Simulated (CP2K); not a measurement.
# C2H6N2O (SMILES [H]/N=C\OCN): PM6

What is the energy change on altering one bond length of C2H6N2O at PM6? 

The results are computed with CP2K 2026.2.

2 further runs of the same task are left out: 2 set aside as unsound or not needed.

## Step 1: The molecule

The species is C2H6N2O (11 atoms), meant as a singlet with charge 0. SMILES: `[H]/N=C\OCN`. The shape is that of a GFN2-xTB optimisation. This is one conformer, not always the lowest.

Bond lengths: N1–C2 1.248 Å, C2–O3 1.343 Å, O3–C4 1.414 Å, C4–N5 1.437 Å, N1–H6 1.017 Å, C2–H7 1.086 Å, C4–H8 1.113 Å, C4–H9 1.101 Å, N5–H10 1.013 Å, N5–H11 1.011 Å. Some angles: N1–C2–O3 131.7°, C2–O3–C4 118.5°, O3–C4–N5 106.8°, N1–C2–H7 118.7°, O3–C2–H7 109.7°, C2–N1–H6 116.6°, O3–C4–H8 108.5°, O3–C4–H9 110.3°, N5–C4–H8 114.4°, N5–C4–H9 108.2°.

## Step 2: Energy and gradient at PM6

File molecule.xyz:

```xyz
11

N     -0.708660     2.169970     0.361190
C      0.333730     1.555920     0.669350
O      0.722920     0.289680     0.446740
C     -0.159410    -0.575420    -0.240880
N      0.385290    -1.899860    -0.127220
H     -1.414320     1.642800    -0.146490
H      1.110420     2.086730     1.211160
H     -0.268250    -0.210710    -1.286940
H     -1.150980    -0.569100     0.237900
H      1.331350    -1.924630    -0.489480
H     -0.182100    -2.565380    -0.635330
```

File molecule.inp:

```
&GLOBAL
 PROJECT molecule
 RUN_TYPE ENERGY_FORCE
 PRINT_LEVEL MEDIUM
&END GLOBAL
&FORCE_EVAL
 METHOD QS
 &DFT
  &QS
   METHOD PM6
   EPS_DEFAULT 1.0E-10
   &SE
    &COULOMB
     CUTOFF [angstrom] 50
     RC_RANGE [angstrom] 0
    &END COULOMB
    &EXCHANGE
     CUTOFF [angstrom] 50
     RC_RANGE [angstrom] 0
    &END EXCHANGE
   &END SE
  &END QS
  # isolated system
  &POISSON
   PERIODIC NONE
   POISSON_SOLVER ANALYTIC
  &END POISSON
  &SCF
   SCF_GUESS ATOMIC
   EPS_SCF 1.0E-06
   MAX_SCF 150
   &DIAGONALIZATION
    ALGORITHM STANDARD
   &END DIAGONALIZATION
   &MIXING
    METHOD DIRECT_P_MIXING
    ALPHA 0.4
   &END MIXING
  &END SCF
  # extra output
  &PRINT
   &MOMENTS
    PERIODIC F
    REFERENCE COM
    MAX_MOMENT 1
   &END MOMENTS
   &MO ON
    ENERGIES T
    OCCUPATION_NUMBERS T
    NDIGITS 6
    &EACH
     QS_SCF 0
    &END EACH
    ADD_LAST NUMERIC
   &END MO
   &HIRSHFELD OFF
   &END HIRSHFELD
  &END PRINT
 &END DFT
 # structure
 &SUBSYS
  &CELL
   ABC 14.7 16.7 14.5
   PERIODIC NONE
  &END CELL
  &TOPOLOGY
   COORD_FILE_NAME molecule.xyz
   COORD_FILE_FORMAT XYZ
   &CENTER_COORDINATES
   &END CENTER_COORDINATES
  &END TOPOLOGY
 &END SUBSYS
 # extra output
 &PRINT
  &FORCES ON
  &END FORCES
 &END PRINT
&END FORCE_EVAL
```

The run is started by

```
$ OMP_NUM_THREADS=1 cp2k.psmp molecule.inp > molecule.out
```

Log:

```text
CP2K| version string:                                       CP2K version 2026.2
[...]
 GLOBAL| Method name                                                        CP2K
[...]
 GLOBAL| Run type                                                   ENERGY_FORCE
[...]
                             - Atoms:                                         11
[...]
                             - Spherical basis functions:                     26
[...]
 Number of electrons:                                                         30
[...]
     1 P_Mix/Diag. 0.40E+00    0.0     0.77279831       -27.8007798944 -2.78E+01
[...]
    17 DIIS/Diag.  0.28E-06    0.0     0.00000094       -35.8728961555 -8.58E-12
  *** SCF run converged in    17 steps ***
  Core-core repulsion energy [eV]:                           2365.60185717116838
  Core Hamiltonian energy [eV]:                             -1593.29836986391160
  Two-electron integral energy [eV]:                        -3496.90926928316276
  Electronic energy [eV]:                                   -3341.75300450549321
  Total energy [eV]:                                         -976.15114733432461
  Atomic reference energy [eV]:                               975.67514491450504
  Heat of formation [kcal/mol]:                               -10.97687744004571
[...]
 SE_DIPOLE| Moment [Debye]          0.37860269       2.00815686       2.75344731
 SE_DIPOLE| Derivative [a.u.]       0.00000000       0.00000000       0.00000000
 ENERGY| Total FORCE_EVAL ( QS ) energy [hartree]            -35.872896155524799
 FORCES| Atomic forces [hartree/bohr]
 FORCES|   Atom     x               y               z               |f|
 FORCES|      1 -5.28897148E-02  1.26366569E-02 -2.19363659E-02   5.86362617E-02
 FORCES|      2  3.67099968E-02  1.55351577E-02  2.30271495E-02   4.60349281E-02
 FORCES|      3  3.04805147E-02 -1.45946451E-02  8.05417028E-03   3.47409715E-02
 FORCES|      4 -3.53365114E-02  6.95944843E-03 -2.16592993E-02   4.20265179E-02
 FORCES|      5  1.91872082E-02 -2.50175843E-02  4.70899756E-03   3.18779413E-02
 FORCES|      6 -9.74061794E-03  9.41615468E-03 -1.27878478E-03   1.36080453E-02
 FORCES|      7  1.56615308E-02 -2.81236800E-03  6.90283585E-03   1.73448005E-02
 FORCES|      8  1.14301736E-03  4.38374640E-03 -3.05828178E-03   5.46596823E-03
 FORCES|      9 -9.10673629E-03  2.44896581E-03  5.43850901E-03   1.08861132E-02
 FORCES|     10  4.44004877E-03 -4.35022326E-03  1.12272789E-03   6.31656500E-03
 FORCES|     11 -5.48736243E-04 -4.60530935E-03 -1.32165832E-03   4.82252697E-03
 FORCES| Sum     4.71844785E-16 -3.60822483E-16 -1.19002030E-15
 FORCES| Total atomic force                                       1.33002958E-15
[...]
```

Wall time 0.2 s (1 thread of Arm Neoverse V2, shared host).

## Step 3: The distorted shape, same level

File molecule.xyz:

```xyz
11

N     -0.803281     2.172447     0.397422
C      0.239109     1.558397     0.705582
O      0.628299     0.292157     0.482972
C     -0.254031    -0.572943    -0.204648
N      0.290669    -1.897383    -0.090988
H     -1.508941     1.645277    -0.110258
H      1.015799     2.089207     1.247392
H     -0.362871    -0.208233    -1.250708
H     -1.245601    -0.566623     0.274132
H      1.331350    -1.924630    -0.489480
H     -0.276721    -2.562903    -0.599098
```

File gas.inp:

```
&GLOBAL
  PROJECT gas
  RUN_TYPE ENERGY_FORCE
  PRINT_LEVEL MEDIUM
&END GLOBAL

&FORCE_EVAL
  METHOD QS
  &DFT
    CHARGE 0
    MULTIPLICITY 1
    &QS
      METHOD PM6
      EPS_DEFAULT 1.0E-10
      &SE
        &COULOMB
          CUTOFF [angstrom] 50
          RC_RANGE [angstrom] 0
        &END COULOMB
        &EXCHANGE
          CUTOFF [angstrom] 50
          RC_RANGE [angstrom] 0
        &END EXCHANGE
      &END SE
    &END QS
    &POISSON
      PERIODIC NONE
      POISSON_SOLVER ANALYTIC
    &END POISSON
    &SCF
      SCF_GUESS ATOMIC
      EPS_SCF 1.0E-06
      MAX_SCF 150
      &DIAGONALIZATION
        ALGORITHM STANDARD
      &END DIAGONALIZATION
      &MIXING
        METHOD DIRECT_P_MIXING
        ALPHA 0.4
      &END MIXING
    &END SCF
    &PRINT
      &MOMENTS
        PERIODIC F
        REFERENCE COM
        MAX_MOMENT 1
      &END MOMENTS
      &MO ON
        ENERGIES T
        OCCUPATION_NUMBERS T
        NDIGITS 6
        &EACH
          QS_SCF 0
        &END EACH
        ADD_LAST NUMERIC
      &END MO
      &HIRSHFELD OFF
      &END HIRSHFELD
    &END PRINT
  &END DFT
  &SUBSYS
    &CELL
      ABC [angstrom] 14.8 16.7 14.5
      PERIODIC NONE
    &END CELL
    &TOPOLOGY
      COORD_FILE_NAME molecule.xyz
      COORD_FILE_FORMAT XYZ
      &CENTER_COORDINATES
      &END CENTER_COORDINATES
    &END TOPOLOGY
  &END SUBSYS
  &PRINT
    &FORCES ON
    &END FORCES
  &END PRINT
&END FORCE_EVAL
```

The run is started by

```
$ OMP_NUM_THREADS=1 cp2k.psmp gas.inp > gas.out
```

Log:

```text
CP2K| version string:                                       CP2K version 2026.2
[...]
 GLOBAL| Method name                                                        CP2K
[...]
 GLOBAL| Run type                                                   ENERGY_FORCE
[...]
                             - Atoms:                                         11
[...]
                             - Spherical basis functions:                     26
[...]
 Number of electrons:                                                         30
[...]
     1 P_Mix/Diag. 0.40E+00    0.0     0.76859573       -27.8562847054 -2.79E+01
[...]
    17 DIIS/Diag.  0.31E-06    0.0     0.00000098       -35.8687973231 -9.54E-12
  *** SCF run converged in    17 steps ***
  Core-core repulsion energy [eV]:                           2359.85645388207104
  Core Hamiltonian energy [eV]:                             -1592.57968165095781
  Two-electron integral energy [eV]:                        -3486.63276932429881
  Electronic energy [eV]:                                   -3335.89606631310744
  Total energy [eV]:                                         -976.03961243103618
  Atomic reference energy [eV]:                               975.67514491450504
  Heat of formation [kcal/mol]:                                -8.40482126405377
[...]
 SE_DIPOLE| Moment [Debye]          0.25272915       2.02908408       2.82156364
 SE_DIPOLE| Derivative [a.u.]       0.00000000       0.00000000       0.00000000
 ENERGY| Total FORCE_EVAL ( QS ) energy [hartree]            -35.868797323070218
 FORCES| Atomic forces [hartree/bohr]
 FORCES|   Atom     x               y               z               |f|
 FORCES|      1 -5.29796877E-02  1.27362000E-02 -2.19667392E-02   5.87502828E-02
 FORCES|      2  3.69233953E-02  1.53015958E-02  2.30461814E-02   4.61367796E-02
 FORCES|      3  3.05821461E-02 -1.44779219E-02  8.01300432E-03   3.47719157E-02
 FORCES|      4 -3.17735843E-02  3.52113291E-03 -2.29218087E-02   3.93366032E-02
 FORCES|      5  5.86747281E-02 -2.55616992E-02 -8.27563814E-03   6.45337925E-02
 FORCES|      6 -9.73303728E-03  9.39202790E-03 -1.26962445E-03   1.35850708E-02
 FORCES|      7  1.56098877E-02 -2.79237802E-03  6.89783705E-03   1.72929502E-02
 FORCES|      8  1.13771305E-03  4.41022841E-03 -2.91562744E-03   5.40790060E-03
 FORCES|      9 -8.96523855E-03  2.28409896E-03  5.51035907E-03   1.07683178E-02
 FORCES|     10 -4.13519888E-02 -8.74744010E-04  1.60622677E-02   4.43705826E-02
 FORCES|     11  1.87566635E-03 -3.93854078E-03 -2.18021168E-03   4.87683819E-03
 FORCES| Sum     6.93889390E-16 -1.13103971E-15  3.12250226E-16
 FORCES| Total atomic force                                       1.36317039E-15
[...]
```

Wall time 0.2 s (1 thread of Arm Neoverse V2, shared host).

## Step 4: Outcome

At PM6:

```
                                                          quantity           value
                                         first shape: total energy    -35.87290 Eh
                                        first shape: dipole moment          3.43 D
                                          first shape: HOMO energy        -9.99 eV
            first shape: heat of formation at this unrelaxed shape  -11.0 kcal/mol
                             first shape: largest force on an atom      3.015 eV/Å
                                     distorted shape: total energy    -35.86880 Eh
                                    distorted shape: dipole moment          3.48 D
                                      distorted shape: HOMO energy        -9.96 eV
        distorted shape: heat of formation at this unrelaxed shape   -8.4 kcal/mol
                         distorted shape: largest force on an atom      3.318 eV/Å
energy change with the N5–H10 bond stretched from 1.013 to 1.115 Å        0.112 eV
```

What this shows: With the N5–H10 bond stretched from 1.013 to 1.115 Å the energy rises by 0.11 eV (2.6 kcal/mol). The first shape isn't relaxed at this level, so the change isn't measured from a minimum. The largest force (first shape) is 3.02 eV/Å: the shape isn't a stationary point for this species at this level.
